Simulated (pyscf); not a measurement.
Elementary routes open to H₃C–CH₃ (SMILES CC) + ZnH• (SMILES [ZnH]) in the gas phase (doublet surface):
A. H₃C–ZnH (SMILES [CH3][ZnH]) + CH₃• (SMILES [CH3]) (C–C broken; C–Zn formed)
B. H₃C–CH₃ (SMILES CC) + Zn (SMILES [Zn]) [singlet] + H• (SMILES [H]) (C–H, H–Zn broken; C–H formed; concerted hydrogen exchange with ethane, not plain Zn–H scission)

PySCF, gas phase, ωB97X-D3(BJ)/def2-SVP geometries.

Rank the routes by free-energy barrier at 298 K, lowest first, for ωB97M-D3(BJ)/def2-TZVP energies (ideal gas, 1 atm, RRHO with modes under 100 cm⁻¹ raised to 100, one conformer, R ln 2 for chiral ones without a mode under 150 cm⁻¹).

A (56.6 kcal/mol), B (64.3 kcal/mol)

Route A is the fastest of these, ahead of the next by 7.6 kcal/mol. The most stable products are those of A (ΔG = +17.1 kcal/mol), so kinetics and thermodynamics agree. At 1200 K A is still the fastest. Plain scission of ZnH• into Zn and H• gives the products of B without passing its saddle, with no barrier beyond the bond energy, and isn't ranked here. Only these routes are compared; each barrier is that of the saddle found, and lower ones may exist. Elements up to Kr have no core potential and no relativistic terms here.
